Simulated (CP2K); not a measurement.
# C2H4NO (SMILES [N]=CCO) at PM6

What is the energy difference between two shapes of C2H4NO at PM6? 

The calculation is run with CP2K 2026.2.

3 further runs of the same task are left out: 3 that didn't finish.

## Step 1: The system as given

C2H4NO: 8 atoms, total charge 0, spin state doublet. As SMILES, `[N]=CCO`. The coordinates come from a GFN2-xTB relaxation.

Bond lengths: N1–C2 1.214 Å, C2–C3 1.542 Å, C3–O4 1.393 Å, C2–H5 1.098 Å, C3–H6 1.096 Å, C3–H7 1.095 Å, O4–H8 0.964 Å. Angles: N1–C2–C3 126.0°, C2–C3–O4 112.8°, N1–C2–H5 123.8°, C3–C2–H5 110.2°, C2–C3–H6 108.4°, C2–C3–H7 106.6°, O4–C3–H6 112.6°, O4–C3–H7 106.7°, C3–O4–H8 110.0°, H6–C3–H7 109.5°.

## Step 2: Energy and forces at PM6

molecule.inp

```
&GLOBAL
  PROJECT_NAME molecule
  RUN_TYPE ENERGY_FORCE
  PRINT_LEVEL MEDIUM
&END GLOBAL
&FORCE_EVAL
  METHOD Quickstep
  &DFT
    MULTIPLICITY 2
    LSD T
    &QS
      METHOD PM6
      EPS_DEFAULT 1.0E-10
      &SE
        &COULOMB
          CUTOFF [angstrom] 50
          RC_RANGE [angstrom] 0
        &END COULOMB
        &EXCHANGE
          CUTOFF [angstrom] 50
          RC_RANGE [angstrom] 0
        &END EXCHANGE
      &END SE
    &END QS
    &POISSON
      PERIODIC NONE
      POISSON_SOLVER ANALYTIC
    &END POISSON
    &SCF
      SCF_GUESS ATOMIC
      EPS_SCF 1.0E-07
      MAX_SCF 100
      ADDED_MOS 4
      &DIAGONALIZATION
        ALGORITHM STANDARD
      &END DIAGONALIZATION
      &MIXING
        METHOD DIRECT_P_MIXING
        ALPHA 0.4
      &END MIXING
    &END SCF
    &PRINT
      &MOMENTS
        PERIODIC F
        REFERENCE COM
        MAX_MOMENT 1
      &END MOMENTS
      &MO ON
        ENERGIES T
        OCCUPATION_NUMBERS T
        NDIGITS 6
        &EACH
          QS_SCF 0
        &END EACH
        ADD_LAST NUMERIC
      &END MO
      &HIRSHFELD OFF
      &END HIRSHFELD
    &END PRINT
  &END DFT
  &SUBSYS
    &CELL
      ABC 14.7 15.4 14.7
      PERIODIC NONE
    &END CELL
    &COORD
      N      0.412960     1.589260    -1.278430
      C     -0.249190     0.860310    -0.568660
      C      0.301940    -0.137490     0.470090
      O     -0.426640    -1.323430     0.517770
      H     -1.346310     0.827980    -0.581460
      H      1.364360    -0.304310     0.260930
      H      0.192560     0.338360     1.449680
      H     -0.249680    -1.850660    -0.269920
    &END COORD
    &TOPOLOGY
      &CENTER_COORDINATES
      &END CENTER_COORDINATES
    &END TOPOLOGY
  &END SUBSYS
  &PRINT
    &FORCES ON
    &END FORCES
  &END PRINT
&END FORCE_EVAL
```

Command:

```sh
$ OMP_NUM_THREADS=1 cp2k.psmp -i molecule.inp -o molecule.out
```

The program printed, cut to the lines that bear on the results:

```text
CP2K| version string:                                       CP2K version 2026.2
[...]
 GLOBAL| Method name                                                        CP2K
[...]
 GLOBAL| Run type                                                   ENERGY_FORCE
[...]
                             - Atoms:                                          8
[...]
                             - Spherical basis functions:                     20
[...]
 Number of electrons:                                                         12
[...]
     1 P_Mix/Diag. 0.40E+00    0.0     0.38695202       -22.3361463246 -2.23E+01
[...]
    26 DIIS/Diag.  0.12E-06    0.0     0.00000006       -28.2304680294 -1.85E-13
  *** SCF run converged in    26 steps ***
  Core-core repulsion energy [eV]:                           1408.47130472304002
  Core Hamiltonian energy [eV]:                             -1254.61634338009185
  Two-electron integral energy [eV]:                        -1844.09012668109131
  Electronic energy [eV]:                                   -2176.66140672063739
  Total energy [eV]:                                         -768.19010199759748
  Atomic reference energy [eV]:                               768.81092826354586
  Heat of formation [kcal/mol]:                                14.31659493550457
[...]
 SE_DIPOLE| Moment [Debye]          0.30242932       1.41077502      -0.69460076
 SE_DIPOLE| Derivative [a.u.]       0.00000000       0.00000000       0.00000000
 ENERGY| Total FORCE_EVAL ( QS ) energy [hartree]            -28.230468029376318
 FORCES| Atomic forces [hartree/bohr]
 FORCES|   Atom     x               y               z               |f|
 FORCES|      1  4.09662195E-02  4.33768036E-02 -4.12147772E-02   7.25150750E-02
 FORCES|      2 -3.65113730E-02 -4.44955304E-02  3.71460651E-02   6.85037425E-02
 FORCES|      3  1.20963386E-02  2.13917714E-02 -4.27315890E-03   2.49437202E-02
 FORCES|      4 -9.44782956E-03 -5.45012660E-03  4.39930723E-03   1.17609212E-02
 FORCES|      5 -1.15426592E-02 -7.28594762E-04  6.50991967E-05   1.15658147E-02
 FORCES|      6  6.92409300E-03 -5.43469815E-03  6.53429385E-04   8.82643631E-03
 FORCES|      7 -1.86368168E-03 -2.78391012E-04  1.04325369E-02   1.06013507E-02
 FORCES|      8 -6.21107787E-04 -8.38123411E-03 -7.20850163E-03   1.10721884E-02
 FORCES| Sum    -2.58473798E-16 -3.74700271E-16 -2.35922393E-16
 FORCES| Total atomic force                                       5.12706907E-16
[...]
```

Run time: 1.3 s. Hardware: 1 thread of AMD EPYC 7R43 (Zen 3), shared host; peak memory 0.18 GiB.

## Step 3: The distorted shape

gas.inp

```
&GLOBAL
  PROJECT gas
  RUN_TYPE ENERGY_FORCE
  PRINT_LEVEL MEDIUM
&END GLOBAL
&FORCE_EVAL
  METHOD QS
  &DFT
    CHARGE 0
    MULTIPLICITY 2
    UNRESTRICTED_KOHN_SHAM T
    ! Quickstep
    &QS
      METHOD PM6
      EPS_DEFAULT 1.0E-10
      &SE
        &COULOMB
          CUTOFF [angstrom] 50
          RC_RANGE [angstrom] 0
        &END COULOMB
        &EXCHANGE
          CUTOFF [angstrom] 50
          RC_RANGE [angstrom] 0
        &END EXCHANGE
      &END SE
    &END QS
    ! cluster boundary conditions
    &POISSON
      PERIODIC NONE
      POISSON_SOLVER ANALYTIC
    &END POISSON
    &SCF
      SCF_GUESS ATOMIC
      EPS_SCF 1.0E-07
      MAX_SCF 100
      ADDED_MOS 4
      &DIAGONALIZATION
        ALGORITHM STANDARD
      &END DIAGONALIZATION
      &MIXING
        METHOD DIRECT_P_MIXING
        ALPHA 0.4
      &END MIXING
    &END SCF
    &PRINT
      &MOMENTS
        PERIODIC F
        REFERENCE COM
        MAX_MOMENT 1
      &END MOMENTS
      &MO ON
        ENERGIES T
        OCCUPATION_NUMBERS T
        NDIGITS 6
        &EACH
          QS_SCF 0
        &END EACH
        ADD_LAST NUMERIC
      &END MO
      &HIRSHFELD OFF
      &END HIRSHFELD
    &END PRINT
  &END DFT
  &SUBSYS
    ! box in angstrom
    &CELL
      ABC [angstrom] 14.7 15.4 14.7
      PERIODIC NONE
    &END CELL
    &COORD
      N      0.408672     1.604260    -1.320344
      C     -0.362249     0.794208    -0.493351
      C      0.294987    -0.037272     0.478387
      O     -0.448301    -1.352540     0.628162
      H     -1.268053     0.896521    -0.666581
      H      1.434844    -0.319324     0.370058
      H      0.179975     0.408211     1.424040
      H     -0.271050    -1.839642    -0.377136
    &END COORD
    &TOPOLOGY
      &CENTER_COORDINATES
      &END CENTER_COORDINATES
    &END TOPOLOGY
  &END SUBSYS
  ! extra output
  &PRINT
    &FORCES ON
    &END FORCES
  &END PRINT
&END FORCE_EVAL
```

Command:

```sh
$ OMP_NUM_THREADS=1 cp2k.psmp gas.inp > gas.out
```

The program printed, cut to the lines that bear on the results:

```text
CP2K| version string:                                       CP2K version 2026.2
[...]
 GLOBAL| Method name                                                        CP2K
[...]
 GLOBAL| Run type                                                   ENERGY_FORCE
[...]
                             - Atoms:                                          8
[...]
                             - Spherical basis functions:                     20
[...]
 Number of electrons:                                                         12
[...]
     1 P_Mix/Diag. 0.40E+00    0.0     0.37180080       -22.5522677632 -2.26E+01
[...]
    32 DIIS/Diag.  0.91E-07    0.0     0.00000010       -28.1814973850 -2.84E-13
  *** SCF run converged in    32 steps ***
  Core-core repulsion energy [eV]:                           1378.24190406070193
  Core Hamiltonian energy [eV]:                             -1247.71307347367269
  Two-electron integral energy [eV]:                        -1794.77274716609941
  Electronic energy [eV]:                                   -2145.09944705672251
  Total energy [eV]:                                         -766.85754299602036
  Atomic reference energy [eV]:                               768.81092826354586
  Heat of formation [kcal/mol]:                                45.04613796489683
[...]
 ENERGY| Total FORCE_EVAL ( QS ) energy [hartree]            -28.181497385009287
 FORCES| Atomic forces [hartree/bohr]
 FORCES|   Atom     x               y               z               |f|
 FORCES|      1 -3.75769647E-02 -4.78868675E-02  5.00940520E-02   7.88326988E-02
 FORCES|      2  1.31277205E-01  7.14515431E-02 -8.19712265E-02   1.70464981E-01
 FORCES|      3  1.83447122E-02 -7.75584665E-02  1.64468615E-02   8.13777822E-02
 FORCES|      4  3.45228544E-02  1.51907424E-02 -6.32055507E-02   7.36038570E-02
 FORCES|      5 -1.01443586E-01 -2.27888581E-03 -4.93996396E-03   1.01589358E-01
 FORCES|      6 -3.26471791E-02  9.88767309E-03 -4.47293775E-03   3.44036561E-02
 FORCES|      7 -6.73130346E-04  8.95756580E-03  3.32786051E-02   3.44696482E-02
 FORCES|      8 -1.18039120E-02  2.22366954E-02  5.47701603E-02   6.02791292E-02
 FORCES| Sum     2.46330734E-16 -7.21644966E-16 -3.74700271E-16
 FORCES| Total atomic force                                       8.49617902E-16
[...]
```

Wall time 1.4 s (1 thread of AMD EPYC 7R43 (Zen 3), shared host); peak memory 0.18 GiB.

## Step 4: What came out

Level: PM6.

```
                                                  quantity          value
                                 first shape: total energy   -28.23047 Eh
                                first shape: dipole moment         1.60 D
           first shape: HOMO energy (highest over α and β)      -10.54 eV
            first shape: LUMO energy (lowest over α and β)       -0.48 eV
    first shape: heat of formation at this unrelaxed shape  14.3 kcal/mol
                     first shape: largest force on an atom     3.729 eV/Å
                             distorted shape: total energy   -28.18150 Eh
                            distorted shape: dipole moment         0.90 D
       distorted shape: HOMO energy (highest over α and β)      -10.97 eV
        distorted shape: LUMO energy (lowest over α and β)       -0.62 eV
distorted shape: heat of formation at this unrelaxed shape  45.0 kcal/mol
                 distorted shape: largest force on an atom     8.766 eV/Å
                    energy change with the atoms displaced       1.333 eV
```

**Reading.** With the atoms displaced the energy rises by 1.33 eV (31 kcal/mol). The first shape isn't relaxed at this level, so the change isn't measured from a minimum. The largest force (first shape) is 3.73 eV/Å: the shape isn't a stationary point for this species at this level.
